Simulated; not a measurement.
Eight cases of atomisation energy of first-row species (electronic energies, kcal/mol), geometries: B3LYP-D3(BJ)/def2-TZVP. Functionals by the program in def2-TZVPD; columns hold the difference against the high level (AFQMC by cisd_afqmc): A = CCSD(T)/CBS(cc-pVQZ,cc-pV5Z) + [CCSDT(Q) - CCSD(T)]/cc-pVDZ + core + X2C; B = CCSD(T)/CBS(cc-pVQZ,cc-pV5Z) + [CCSDT(Q) - CCSD(T)]/cc-pVTZ + core + X2C; C = CCSD(T)/CBS(cc-pVTZ,cc-pVQZ) + [CCSDT(Q) - CCSD(T)]/cc-pVDZ + core + X2C; D = CCSD(T)/CBS(cc-pVTZ,cc-pVQZ) + [CCSDT(Q) - CCSD(T)]/cc-pVTZ + core + X2C. The cases were drawn at random from those of this class that have a high level and all functionals, leaving out states under which another spin lies or may lie. Left out are anions, K, Ca, elements past Kr, ionisation of Li, Na and Mg, pi-pi* triplets of linear molecules and other triplets made from a closed-shell parent. Runs that doubt their state, and full CI more than 15 mEh from coupled cluster, are set aside; a case stays where another high level and all functionals remain. AFQMC serves as high level only in triple zeta or larger, with a steady walk, a bar under 0.8 kcal/mol and agreement with other high levels or trials where they ran; where none ran, an unstable determinant or (outside 3d species) a high T1 diagnostic also bars it, so strongly correlated cases are thinned. No case was kept or dropped by the size of a functional's miss. Each difference is the functional minus the high level; affinities count positive where energy is released, gaps as the second state minus the first. Open shells are spin-unrestricted; no spin-orbit coupling. CBS(X,Y): correlation extrapolated as X^-3, Hartree-Fock from the larger set (Q,5: extrapolated as (X+1)exp(-9√X)). A bracket is a step between two methods taken in the basis named. The functionals are non-relativistic, so their misses hold any scalar relativity. Double hybrids freeze cores in their MP2 part. '+ core + X2C': CCSD(T) terms for core correlation (cc-pwCVTZ) and scalar relativity (cc-pVTZ-DK). For partners of very few electrons the exact lower level stands in for a higher one. The UHF reference of C2H2N ([CH2]C#N, doublet) is spin-contaminated (<S^2> up to 0.19 over the pure value in the sets run).

| case | level | value | PBE | B2PLYP | wB97M-V |
|---|---|---|---|---|---|
| CH4B (SMILES B[CH2], doublet) | D | 487.7 | 5.9 | -2.1 | 2.8 |
| C3H5F (SMILES C/C=C\F) | C | 871.5 | 19.1 | -11.1 | -0.8 |
| B2O2 (oxo(oxoboranyl)borane, SMILES O=BB=O) | B | 507.2 | 22.8 | 1.1 | 1.2 |
| C2H4O (SMILES C1CO1) | A | 651.8 | 17.5 | -9.1 | 0.1 |
| BF3 (SMILES FB(F)F) | A | 470.6 | 9.4 | -4.3 | -2.0 |
| CHF3 (SMILES FC(F)F) | A | 460.0 | 18.1 | -7.2 | -0.9 |
| C4H8 (SMILES C=C(C)C) | C | 1160.7 | 13.8 | -16.0 | -2.0 |
| C2H2N (SMILES [CH2]C#N, doublet) | A | 512.6 | 24.5 | -1.6 | 1.5 |

Over these rows, PBE: mean +16.4, mean absolute 16.4, median absolute 17.8, largest +24.5; B2PLYP: mean -6.3, mean absolute 6.6, median absolute 5.8, largest -16.0; wB97M-V: mean -0.0, mean absolute 1.4, median absolute 1.3, largest +2.8 kcal/mol. PBE lies above in 8 and below in 0 of the eight.
